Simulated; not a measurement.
H₂Si–Ga⁺, triplet: the ladder up to UCCSDT(Q)

Geometry: that of the H2Si–Ga, doublet, kept fixed.

```xyz
4

Si    0.0000    0.0000    1.7468
Ga    0.0000    0.0000   -0.7804
H     0.0000   -1.1933    2.6546
H     0.0000    1.1933    2.6546
```

Basis cc-pVTZ. Correlated methods freeze the noble-gas cores and the filled d shells of p-block atoms, which leaves 8 electrons in 86 orbitals. R marks a restricted (for open shells ROHF) determinant, U an unrestricted one. Active spaces: valence = (8e, 10o) chosen from the atoms' valence shells. No spin–orbit coupling is included, and no scalar relativity.

Full CI isn't at hand for all of this; UCCSDT(Q) serves as the reference, and is uncertain by the last step of the cluster series or more. The frozen core follows each run's orbitals, which can shift R against U totals by a few meV for light atoms and by up to 0.1 eV past Ca.

The UHF ⟨S²⟩ is 2.044. The T1 diagnostic (RCCSD) is 0.0263 and the largest doubles amplitude (RCCSD) is 0.076. The T1 diagnostic (UCCSD) is 0.0253.

Q: From what is known of these methods and the diagnostics, rank them by the size of their error in total energy against UCCSDT(Q) in cc-pVTZ, smallest first (an estimate: the text doesn't fix the numbers).
A. UCCSD
B. UCCSDT
C. UCCSD(T)
D. UHF
E. UMP2

A: B (0.7 kJ/mol), C (4.4 kJ/mol), A (19.7 kJ/mol), E (105.6 kJ/mol), D (439.4 kJ/mol).

All errors are against UCCSDT(Q) in cc-pVTZ. Within each family the higher level lies nearer, as is usual though not guaranteed.

Natural occupations of CASSCF (valence space) about the gap: 1.977 1.966 1.926 1.003 0.987 0.039 0.034 0.030 0.020 0.018; effectively unpaired electrons, Σ n²(2−n)², 2.04.

Cost: 65 timed runs behind this (inputs of 4 atoms) took 1.4 to 33 s of wall time each (median 6.5 s), on 1 to 2 threads of AMD EPYC 7R13, plus one NVIDIA H100 GPU for 50 of the runs. Among them: CCSD(T)/cc-pVTZ (8 runs), 4.5 to 11 s each on 1 to 2 threads, plus one NVIDIA H100 GPU for 7 of the runs; CCSDT(Q)/cc-pVTZ (8 runs), 3.5 to 16 s each on one NVIDIA H100 GPU, with 2 threads. The times give a sense of scale, and aren't a controlled comparison. The hosts and some GPUs were shared, so the times are rough. The program was a development build.
